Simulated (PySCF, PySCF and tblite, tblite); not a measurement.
# C3H6O: conformers and averaged spectra, part 2 of 4

PySCF and tblite. Atoms count from 0. Earlier steps stand in the parts before.

## 9. Averages: properties at PBE0/pcSseg-1

The job: settings as JSON, then the geometry in Å.

```
{"job": {"study": "conf", "smiles": "CCC=O", "search": {"seed": 4725, "n_embed": 90, "ff_keep": 14, "window": 4.0, "nmax": 5, "temps": [250, 273.15, 298.15, 323.15, 373.15], "t_ref": 298.15, "order": 0.001, "geom": true}, "level": {"nmr": {"xc": "PBE0", "basis": "pcSseg-1"}, "sp": {"xc": "PBE0", "basis": "def2-TZVP"}}, "kind": "conf"}, "charge": 0, "multiplicity": 1}
C     -1.137754     0.187146     0.256960
C      0.089019    -0.319284    -0.473670
C      1.391694     0.099144     0.147041
O      1.494518     0.767732     1.140372
H     -2.060581    -0.157411    -0.231681
H     -1.152035     1.286346     0.286473
H     -1.146554    -0.163339     1.299372
H      0.113961     0.015568    -1.527687
H      0.108216    -1.423551    -0.538345
H      2.305824    -0.265683    -0.392586
```

The log of the run:

```text
conformer  sym    E(xTB)   E(DFT)   G(298.15 K)  weight  dipole/D
    1     C1      0.000    1.129    0.827   0.1984    2.906
    2     Cs      0.017    0.000    0.000   0.8016    2.707

mean shielding (ppm) by class
class atoms           250 K   273.15 K   298.15 K   323.15 K   373.15 K
  0 C  0            177.149     177.11    177.071    177.035    176.973
  1 C  1            142.639    142.666    142.693    142.719    142.763
  2 C  2             -19.89    -19.921    -19.951    -19.979    -20.029
  3 O  3           -362.475   -362.861   -363.253   -363.614   -364.246
  4 H  4,5,6         30.214      30.21     30.206     30.202     30.195
  5 H  7,8           29.014     29.021     29.028     29.034     29.045
  6 H  9             21.431     21.437     21.443     21.448     21.458
```

Run time: 30 s. Hardware: 1 thread of Arm Neoverse N1, shared host. This counts the runs that the step sums up.

The search (ETKDG and KDG, MMFF94s, GFN2-xTB) embedded 90 structures, kept 2 distinct ones after the force field and 2 after xTB; 2 were carried on (window 4.0 kcal/mol at the search's own energies). Energies: PBE0/def2-TZVP with D3(BJ).

The conformers at 298 K:

| no. | group | mirror pair | ΔE xTB | ΔE DFT | ΔG | weight (%) | μ (D) | C0–C1–C2–O3 (°) | A, B, C (GHz) |
| --- | --- | --- | --- | --- | --- | --- | --- | --- | --- |
| 1 | C1 | yes | 0.00 | 1.13 | 0.83 | 19.8 | 2.91 | 130 | 26.88, 4.29, 4.13 |
| 2 | Cs | no | 0.02 | 0.00 | 0.00 | 80.2 | 2.71 | 0 | 16.82, 5.90, 4.62 |

Energies in kcal/mol. ΔG holds xTB vibrations and rotation, symmetry numbers and mirror pairs.

Weights (%) by temperature:

| no. | 250 K | 273 K | 298 K | 323 K | 373 K |
| --- | --- | --- | --- | --- | --- |
| 2 | 85.3 | 82.8 | 80.2 | 77.8 | 73.5 |
| 1 | 14.7 | 17.2 | 19.8 | 22.2 | 26.5 |

Other ways of weighting, at the same temperature:

| scheme | 2 | 1 | mean μ (D) |
| --- | --- | --- | --- |
| DFT free energy | 80 | 20 | 2.75 |
| DFT energy, symmetry counted | 77 | 23 | 2.75 |
| DFT energy alone | 87 | 13 | 2.73 |
| xTB energy, symmetry counted | 33 | 67 | 2.84 |
| xTB free energy | 37 | 63 | 2.83 |
| lowest conformer only | 100 | 0 | 2.71 |
| equal weights | 50 | 50 | 2.81 |
| conformers found from three starts alone | 0 | 100 | 2.91 |

Shifts against references run at the same level (17O H2O 334.6, 1H TMS 31.27, 13C TMS 184.4 ppm of shielding), by class of atoms, at 298 K:

| atoms | environment | no. 2 | no. 1 | average |
| --- | --- | --- | --- | --- |
| C2 | aldehyde carbonyl carbon | 204.1 | 205.3 | 204.4 |
| C1 | sp3 CH2 α to a carbonyl | 41.9 | 40.9 | 41.7 |
| C0 | methyl carbon | 7.0 | 8.5 | 7.3 |
| H9 | hydrogen on an aldehyde carbonyl carbon | 9.87 | 9.64 | 9.82 |
| H7, H8 | hydrogen on an sp3 CH2 α to a carbonyl | 2.29 | 2.03 | 2.24 |
| H4, H5, H6 | hydrogen on a methyl carbon | 1.03 | 1.19 | 1.06 |
| O3 | aldehyde oxygen | 694.8 | 709.8 | 697.8 |

Effective distances for nuclear Overhauser effects, ⟨r⁻⁶⟩^(−1/6) over all pairs of two classes (Å): H7···H9 2.53; H4···H7 2.66; H4···H9 3.51.

## 10. Shieldings, conformer 1: PBE0/pcSseg-1 in cyclohexane

The job: settings as JSON, then the geometry in Å.

```
{"job": {"xc": "PBE0", "basis": "pcSseg-1", "solvent": "cyclohexane", "kind": "nmr", "pop": false}, "charge": 0, "multiplicity": 1}
C     -1.140784    -0.122603     0.201614
C      0.157545     0.521336    -0.267794
C      1.353549    -0.361225    -0.040630
O      2.182634    -0.631006    -0.866199
H     -1.985617     0.573559     0.100161
H     -1.081883    -0.420854     1.260984
H     -1.375384    -1.022987    -0.386527
H      0.338506     1.449549     0.305770
H      0.130015     0.793042    -1.333765
H      1.430303    -0.774157     1.003859
```

The log of the run:

```text
coarse grid: 8064 points
cycle   1  E = -192.7555036446  dE =  3.665e-01  |g| = 7.335e-01  |ddm| = 2.583e+00
cycle   2  E = -192.4623878900  dE =  2.931e-01  |g| = 1.441e+00  |ddm| = 1.685e+00
cycle   3  E = -192.8595577070  dE = -3.972e-01  |g| = 1.181e-01  |ddm| = 1.252e+00
cycle   4  E = -192.8625507005  dE = -2.993e-03  |g| = 4.866e-02  |ddm| = 1.186e-01
cycle   5  E = -192.8631047433  dE = -5.540e-04  |g| = 7.263e-03  |ddm| = 3.800e-02
cycle   6  E = -192.8631152435  dE = -1.050e-05  |g| = 2.509e-03  |ddm| = 5.475e-03
cycle   7  E = -192.8631165060  dE = -1.262e-06  |g| = 5.779e-04  |ddm| = 2.698e-03
final grid: 77064 points
cycle   8  E = -192.8976650412  dE = -1.791e-06  |g| = 1.160e-02  |ddm| = 1.609e-02
cycle   9  E = -192.8975993125  dE =  6.573e-05  |g| = 2.203e-02  |ddm| = 2.053e-02
cycle  10  E = -192.8976911292  dE = -9.182e-05  |g| = 1.556e-03  |ddm| = 1.410e-02
cycle  11  E = -192.8976916664  dE = -5.373e-07  |g| = 1.079e-04  |ddm| = 1.078e-03
cycle  12  E = -192.8976916688  dE = -2.381e-09  |g| = 4.622e-05  |ddm| = 1.326e-04
cycle  13  E = -192.8976916693  dE = -4.877e-10  |g| = 8.434e-06  |ddm| = 4.380e-05
converged SCF energy = -192.8976916693

GIAO shielding tensors (ppm)
atom      isotropic    diamagn.    paramagn.     s11        s22        s33       span
  0 C      176.141     247.754     -71.613    171.509    173.047    183.868     12.359
  1 C      143.139     250.405    -107.266    120.878    134.502    174.039     53.161
  2 C      -24.536     249.028    -273.565   -119.246    -39.701     85.339    204.585
  3 O     -352.172     397.815    -749.987   -955.074   -437.981    336.538   1291.613
  4 H       29.959      28.847       1.112     26.125     27.477     36.275     10.150
  5 H       29.821      29.662       0.158     26.072     27.621     35.769      9.697
  6 H       30.315      29.563       0.751     26.043     28.204     36.697     10.654
  7 H       29.109      29.794      -0.685     25.763     27.804     33.760      7.997
  8 H       29.208      30.561      -1.353     26.030     28.400     33.194      7.164
  9 H       21.604      28.291      -6.687     19.575     20.387     24.849      5.274
```

Wall time 6.7 s (1 thread of Arm Neoverse N1, shared host); peak memory 0.48 GiB.

In short: HOMO -7.39 eV, LUMO -0.62 eV; dipole 3.18 D.

## 11. Single-point energy, conformer 1: PBE0/def2-TZVP in cyclohexane

Changed since step 10:

```diff
@@ -1,2 +1,2 @@
-{"job": {"xc": "PBE0", "basis": "pcSseg-1", "solvent": "cyclohexane", "kind": "nmr", "pop": false}, "charge": 0, "multiplicity": 1}
+{"job": {"xc": "PBE0", "basis": "def2-TZVP", "solvent": "cyclohexane", "kind": "sp"}, "charge": 0, "multiplicity": 1}
 C     -1.140784    -0.122603     0.201614
```

The log of the run:

```text
coarse grid: 8064 points
cycle   1  E = -192.8889174549  dE =  3.610e-01  |g| = 7.488e-01  |ddm| = 2.184e+00
cycle   2  E = -192.5687630351  dE =  3.202e-01  |g| = 1.500e+00  |ddm| = 3.169e+00
cycle   3  E = -192.9961267267  dE = -4.274e-01  |g| = 1.266e-01  |ddm| = 2.582e+00
cycle   4  E = -192.9994488074  dE = -3.322e-03  |g| = 5.399e-02  |ddm| = 1.147e-01
cycle   5  E = -193.0001254844  dE = -6.767e-04  |g| = 7.390e-03  |ddm| = 3.681e-02
cycle   6  E = -193.0001360658  dE = -1.058e-05  |g| = 2.604e-03  |ddm| = 5.160e-03
cycle   7  E = -193.0001374637  dE = -1.398e-06  |g| = 6.098e-04  |ddm| = 4.775e-03
final grid: 77064 points
cycle   8  E = -192.9930768479  dE = -2.624e-05  |g| = 1.079e-02  |ddm| = 3.743e-02
cycle   9  E = -192.9930211140  dE =  5.573e-05  |g| = 2.036e-02  |ddm| = 1.900e-02
cycle  10  E = -192.9930988723  dE = -7.776e-05  |g| = 1.679e-03  |ddm| = 1.485e-02
cycle  11  E = -192.9930994528  dE = -5.805e-07  |g| = 1.961e-04  |ddm| = 1.637e-03
cycle  12  E = -192.9930994617  dE = -8.920e-09  |g| = 5.874e-05  |ddm| = 1.617e-04
cycle  13  E = -192.9930994625  dE = -7.601e-10  |g| = 1.324e-05  |ddm| = 7.481e-05
converged SCF energy = -192.9930994625
```

It took 6.3 s on 1 thread of Arm Neoverse N1, shared host; peak memory 0.69 GiB.

This run: HOMO -7.41 eV, LUMO -0.68 eV; dipole 3.22 D.

## 12. Shieldings, conformer 2: PBE0/pcSseg-1 in cyclohexane

The job: settings as JSON, then the geometry in Å.

```
{"job": {"xc": "PBE0", "basis": "pcSseg-1", "solvent": "cyclohexane", "kind": "nmr", "pop": false}, "charge": 0, "multiplicity": 1}
C     -1.137754     0.187146     0.256960
C      0.089019    -0.319284    -0.473670
C      1.391694     0.099144     0.147041
O      1.494518     0.767732     1.140372
H     -2.060581    -0.157411    -0.231681
H     -1.152035     1.286346     0.286473
H     -1.146554    -0.163339     1.299372
H      0.113961     0.015568    -1.527687
H      0.108216    -1.423551    -0.538345
H      2.305824    -0.265683    -0.392586
```

The log of the run:

```text
coarse grid: 8064 points
cycle   1  E = -192.7545261297  dE =  3.770e-01  |g| = 7.423e-01  |ddm| = 2.598e+00
cycle   2  E = -192.4426757683  dE =  3.119e-01  |g| = 1.472e+00  |ddm| = 1.933e+00
cycle   3  E = -192.8624270145  dE = -4.198e-01  |g| = 1.132e-01  |ddm| = 1.466e+00
cycle   4  E = -192.8650694758  dE = -2.642e-03  |g| = 5.076e-02  |ddm| = 1.179e-01
cycle   5  E = -192.8656728471  dE = -6.034e-04  |g| = 6.867e-03  |ddm| = 4.024e-02
cycle   6  E = -192.8656821657  dE = -9.319e-06  |g| = 2.247e-03  |ddm| = 5.094e-03
final grid: 77064 points
cycle   7  E = -192.9001238525  dE = -1.524e-06  |g| = 1.245e-02  |ddm| = 1.742e-02
cycle   8  E = -192.9000526792  dE =  7.117e-05  |g| = 2.323e-02  |ddm| = 2.520e-02
cycle   9  E = -192.9001532960  dE = -1.006e-04  |g| = 1.807e-03  |ddm| = 1.685e-02
cycle  10  E = -192.9001540328  dE = -7.368e-07  |g| = 7.880e-05  |ddm| = 1.176e-03
cycle  11  E = -192.9001540343  dE = -1.442e-09  |g| = 2.082e-05  |ddm| = 9.828e-05
cycle  12  E = -192.9001540343  dE = -8.004e-11  |g| = 9.083e-06  |ddm| = 2.309e-05
converged SCF energy = -192.9001540343

GIAO shielding tensors (ppm)
atom      isotropic    diamagn.    paramagn.     s11        s22        s33       span
  0 C      177.669     246.988     -69.319    173.908    176.861    182.238      8.330
  1 C      142.435     252.713    -110.278    111.165    139.506    176.633     65.467
  2 C      -23.099     247.497    -270.596   -122.846    -40.810     94.361    217.207
  3 O     -338.441     401.197    -739.637   -957.697   -441.550    383.925   1341.621
  4 H       30.431      29.003       1.428     26.046     28.316     36.932     10.885
  5 H       30.171      29.774       0.397     26.512     27.643     36.357      9.845
  6 H       30.127      29.791       0.336     26.442     27.664     36.274      9.832
  7 H       28.829      30.424      -1.595     25.409     27.823     33.255      7.846
  8 H       28.844      30.420      -1.575     25.443     27.818     33.272      7.829
  9 H       21.378      27.210      -5.832     19.606     19.677     24.851      5.245
```

Run time: 6.6 s. Hardware: 1 thread of Arm Neoverse N1, shared host; peak memory 0.49 GiB.

In short: HOMO -7.43 eV, LUMO -0.48 eV; dipole 3.02 D.

## 13. Single-point energy, conformer 2: PBE0/def2-TZVP in cyclohexane

Changed since step 12:

```diff
@@ -1,2 +1,2 @@
-{"job": {"xc": "PBE0", "basis": "pcSseg-1", "solvent": "cyclohexane", "kind": "nmr", "pop": false}, "charge": 0, "multiplicity": 1}
+{"job": {"xc": "PBE0", "basis": "def2-TZVP", "solvent": "cyclohexane", "kind": "sp"}, "charge": 0, "multiplicity": 1}
 C     -1.137754     0.187146     0.256960
```

The log of the run:

```text
coarse grid: 8064 points
cycle   1  E = -192.8858989026  dE =  3.727e-01  |g| = 7.591e-01  |ddm| = 2.198e+00
cycle   2  E = -192.5430691441  dE =  3.428e-01  |g| = 1.536e+00  |ddm| = 3.935e+00
cycle   3  E = -192.9976198757  dE = -4.546e-01  |g| = 1.211e-01  |ddm| = 3.311e+00
cycle   4  E = -193.0004989101  dE = -2.879e-03  |g| = 5.695e-02  |ddm| = 1.118e-01
cycle   5  E = -193.0012482585  dE = -7.493e-04  |g| = 7.275e-03  |ddm| = 3.897e-02
cycle   6  E = -193.0012588398  dE = -1.058e-05  |g| = 2.219e-03  |ddm| = 5.909e-03
cycle   7  E = -193.0012598064  dE = -9.666e-07  |g| = 6.946e-04  |ddm| = 4.691e-03
final grid: 77064 points
cycle   8  E = -192.9946994021  dE = -2.828e-05  |g| = 1.026e-02  |ddm| = 3.573e-02
cycle   9  E = -192.9946534192  dE =  4.598e-05  |g| = 1.880e-02  |ddm| = 2.009e-02
cycle  10  E = -192.9947193743  dE = -6.596e-05  |g| = 1.850e-03  |ddm| = 1.567e-02
cycle  11  E = -192.9947200887  dE = -7.144e-07  |g| = 1.600e-04  |ddm| = 1.875e-03
cycle  12  E = -192.9947200945  dE = -5.836e-09  |g| = 5.456e-05  |ddm| = 1.773e-04
cycle  13  E = -192.9947200951  dE = -6.435e-10  |g| = 1.480e-05  |ddm| = 6.280e-05
converged SCF energy = -192.9947200951
```

It took 6.2 s on 1 thread of Arm Neoverse N1, shared host; peak memory 0.69 GiB.

This run: HOMO -7.44 eV, LUMO -0.54 eV; dipole 3.04 D.

## 14. Averages: properties at PBE0/pcSseg-1 in cyclohexane

The job: settings as JSON, then the geometry in Å.

```
{"job": {"study": "conf", "smiles": "CCC=O", "search": {"seed": 4725, "n_embed": 90, "ff_keep": 14, "window": 4.0, "nmax": 5, "temps": [250, 273.15, 298.15, 323.15, 373.15], "t_ref": 298.15, "order": 0.001, "geom": true}, "level": {"nmr": {"xc": "PBE0", "basis": "pcSseg-1", "solvent": "cyclohexane"}, "sp": {"xc": "PBE0", "basis": "def2-TZVP", "solvent": "cyclohexane"}}, "kind": "conf"}, "charge": 0, "multiplicity": 1}
C     -1.137754     0.187146     0.256960
C      0.089019    -0.319284    -0.473670
C      1.391694     0.099144     0.147041
O      1.494518     0.767732     1.140372
H     -2.060581    -0.157411    -0.231681
H     -1.152035     1.286346     0.286473
H     -1.146554    -0.163339     1.299372
H      0.113961     0.015568    -1.527687
H      0.108216    -1.423551    -0.538345
H      2.305824    -0.265683    -0.392586
```

The log of the run:

```text
conformer  sym    E(xTB)   E(DFT)   G(298.15 K)  weight  dipole/D
    1     C1      0.000    1.052    0.749   0.2201    3.223
    2     Cs      0.017    0.000    0.000   0.7799    3.039

mean shielding (ppm) by class
class atoms           250 K   273.15 K   298.15 K   323.15 K   373.15 K
  0 C  0            177.414    177.373    177.333    177.296    177.233
  1 C  1            142.553    142.571     142.59    142.607    142.636
  2 C  2            -23.339    -23.377    -23.415     -23.45    -23.509
  3 O  3           -340.738   -341.101   -341.463   -341.793   -342.361
  4 H  4,5,6         30.208     30.202     30.196     30.191     30.183
  5 H  7,8           28.891     28.899     28.908     28.915     28.929
  6 H  9             21.416     21.422     21.428     21.433     21.442
```

Run time: 26 s. Hardware: 1 thread of Arm Neoverse N1, shared host. This counts the runs that the step sums up.

Against the first level, at 298 K (shifts, ppm; largest changes first):

| atoms | PBE0/pcSseg-1 | PBE0/pcSseg-1 in cyclohexane | change |
| --- | --- | --- | --- |
| O3 | 697.8 | 679.8 | -18.1 |
| C2 | 204.4 | 208.2 | +3.9 |
| C1 | 41.7 | 42.2 | +0.5 |
| C0 | 7.3 | 7.5 | +0.2 |
| H7, H8 | 2.24 | 2.35 | +0.11 |
| H9 | 9.82 | 9.83 | +0.01 |
| H4, H5, H6 | 1.06 | 1.06 | +0.00 |

Weights: from PBE0/def2-TZVP energies 1: 20 %, 2: 80 %; from PBE0/def2-TZVP in cyclohexane energies 1: 22 %, 2: 78 % (with a dispersion term where the level has one and the same thermal terms, so they don't follow from the SCF energies alone). Times: 30 s and 26 s.

## 15. Shieldings, conformer 1: PBE0/pcSseg-1 in chloroform

The job: settings as JSON, then the geometry in Å.

```
{"job": {"xc": "PBE0", "basis": "pcSseg-1", "solvent": "chloroform", "kind": "nmr", "pop": false}, "charge": 0, "multiplicity": 1}
C     -1.140784    -0.122603     0.201614
C      0.157545     0.521336    -0.267794
C      1.353549    -0.361225    -0.040630
O      2.182634    -0.631006    -0.866199
H     -1.985617     0.573559     0.100161
H     -1.081883    -0.420854     1.260984
H     -1.375384    -1.022987    -0.386527
H      0.338506     1.449549     0.305770
H      0.130015     0.793042    -1.333765
H      1.430303    -0.774157     1.003859
```

The log of the run:

```text
coarse grid: 8064 points
cycle   1  E = -192.7619391824  dE =  3.602e-01  |g| = 7.249e-01  |ddm| = 2.583e+00
cycle   2  E = -192.5053750065  dE =  2.566e-01  |g| = 1.374e+00  |ddm| = 1.518e+00
cycle   3  E = -192.8622620963  dE = -3.569e-01  |g| = 1.125e-01  |ddm| = 1.106e+00
cycle   4  E = -192.8650218446  dE = -2.760e-03  |g| = 4.384e-02  |ddm| = 1.102e-01
cycle   5  E = -192.8654722294  dE = -4.504e-04  |g| = 6.753e-03  |ddm| = 3.412e-02
cycle   6  E = -192.8654815202  dE = -9.291e-06  |g| = 2.284e-03  |ddm| = 5.177e-03
final grid: 77064 points
cycle   7  E = -192.9000183765  dE =  3.163e-06  |g| = 1.329e-02  |ddm| = 1.774e-02
cycle   8  E = -192.8999387351  dE =  7.964e-05  |g| = 2.465e-02  |ddm| = 2.353e-02
cycle   9  E = -192.9000519610  dE = -1.132e-04  |g| = 1.638e-03  |ddm| = 1.562e-02
cycle  10  E = -192.9000525662  dE = -6.052e-07  |g| = 8.270e-05  |ddm| = 1.044e-03
cycle  11  E = -192.9000525679  dE = -1.654e-09  |g| = 1.772e-05  |ddm| = 8.198e-05
cycle  12  E = -192.9000525679  dE = -6.713e-11  |g| = 5.299e-06  |ddm| = 2.197e-05
converged SCF energy = -192.9000525679

GIAO shielding tensors (ppm)
atom      isotropic    diamagn.    paramagn.     s11        s22        s33       span
  0 C      176.335     247.784     -71.448    171.611    173.217    184.178     12.567
  1 C      142.813     250.318    -107.506    119.769    134.348    174.321     54.552
  2 C      -27.457     249.150    -276.607   -120.870    -47.558     86.057    206.927
  3 O     -333.929     398.508    -732.437   -920.122   -420.450    338.786   1258.909
  4 H       29.927      28.810       1.117     26.082     27.431     36.268     10.186
  5 H       29.762      29.615       0.147     25.996     27.544     35.747      9.751
  6 H       30.304      29.560       0.744     26.012     28.207     36.694     10.682
  7 H       28.983      29.642      -0.659     25.606     27.675     33.669      8.063
  8 H       29.222      30.562      -1.340     26.022     28.467     33.176      7.155
  9 H       21.581      28.233      -6.653     19.490     20.331     24.921      5.431
```

It took 6.5 s on 1 thread of Arm Neoverse N1, shared host; peak memory 0.49 GiB.

Key values: HOMO -7.41 eV, LUMO -0.60 eV; dipole 3.42 D.

(Continued in part 3 of 4.)
